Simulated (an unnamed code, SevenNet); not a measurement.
**HgS (P3₂21, No. 154): properties by level of theory**

| level (code) | lattice parameter a (Å) | c axis length (Å) |
|---|---|---|
| SevenNet-l3i5 | ? | 9.768 |
| LDA (unnamed code) | 4.036 | 9.284 |
| PBE (unnamed code) | 4.464 | 9.761 |
| PBEsol+SOC (unnamed code) | ? | ? |
| PBE-D4 (unnamed code) | 4.165 | 9.508 |
| HSE06 (unnamed code) | 4.406 | 9.712 |

### Question
What belongs in the gaps?

### Answer

- SevenNet-l3i5, lattice parameter a (Å): 4.415
- PBEsol+SOC (unnamed code), lattice parameter a (Å): 4.139
- PBEsol+SOC (unnamed code), c axis length (Å): 9.377

Caveats: the PBE, HSE06 and SevenNet-l3i5 cells are over a tenth larger in volume than the published one. These levels lack a dispersion term, which matters between cinnabar's chains: adding D4 to PBE shrinks the cell markedly. The unnamed code's density-functional and Hartree–Fock values are scalar-relativistic unless marked +SOC, with PAW data made under PBE.

Computed values are for the static lattice.
